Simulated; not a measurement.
in.yaml

```yaml
crystal:
  periodic: [false, false, false]
  atoms:
    - {symbol: N, position_ang: [-1.077303, -0.018366, -0.028586]}
    - {symbol: H, position_ang: [-1.374583, 0.949467, -0.028586]}
    - {symbol: H, position_ang: [-1.374582, -0.420665, 0.851673]}
    - {symbol: H, position_ang: [0.061697, -0.018366, -0.028587]}
    - {symbol: N, position_ang: [1.270697, -0.018365, -0.028587]}
basis:
  gaussian: {orbitals: STO-3G}
magnetization: {spin_polarized: false, initial_magnetization: 3}
correlation: {active_space: {ras: {orbitals: [7, 3, 3], electrons: 17, max_holes: 2, max_particles: 2}, fixed_orbitals: true}}
output: {forces: true}
```

```sh
$ dft run in.yaml --threads 1 --pin off --events-out ev --progress --plain --max-ram 2393MiB
```

The program prints:

```
167 factors; integrals over basis functions are off by at most 3.3e-5 eV
mean field evaluation 1: about -2967.7642 eV, gradient 1.0e1 eV
mean field evaluation 2: about -2967.8281 eV, gradient 1.1e1 eV
mean field evaluation 4: about -2968.4637 eV, gradient 2.3e0 eV
mean field evaluation 8: about -2968.5579 eV, gradient 1.8e-1 eV
mean field -2968.55842112 eV, -109.0925098149 hartree, gradient 6.4e-6 eV, S^2 3.750000; 0 other end points of the search recorded, 0 dependent functions left out
reference -2968.55842112 eV, -109.0925098149 hartree; 10, 7 occupied and 3, 6 virtual orbitals, 167 factors
state -2970.71672798 eV, -109.1718261293 hartree
the calculation of the forces begins
Total energy: -2970.71672798 eV, -109.1718261293 hartree
Atom 0 at    -1.077303    -0.018366    -0.028586 Å, force     0.260822    -2.071676    -3.224584 eV/Å
Atom 1 at    -1.374583     0.949467    -0.028586 Å, force    -0.486276     2.389552     0.519413 eV/Å
Atom 2 at    -1.374582    -0.420665     0.851673 Å, force    -0.486274    -0.520851     2.389239 eV/Å
Atom 3 at     0.061697    -0.018366    -0.028587 Å, force    -4.941156     0.162166     0.252417 eV/Å
Atom 4 at     1.270697    -0.018365    -0.028587 Å, force     5.652883     0.040809     0.063514 eV/Å
Dipole moment:     0.114247     0.174359     0.271392 e Å
```

Forces (eV/Å):
```
N    0.261 -2.072 -3.225
H   -0.486  2.390  0.519
H   -0.486 -0.521  2.389
H   -4.941  0.162  0.252
N    5.653  0.041  0.064
```

Ran on 1 thread of Arm Neoverse V2, shared host: 0.3 s wall, 0.16 GiB peak host memory.
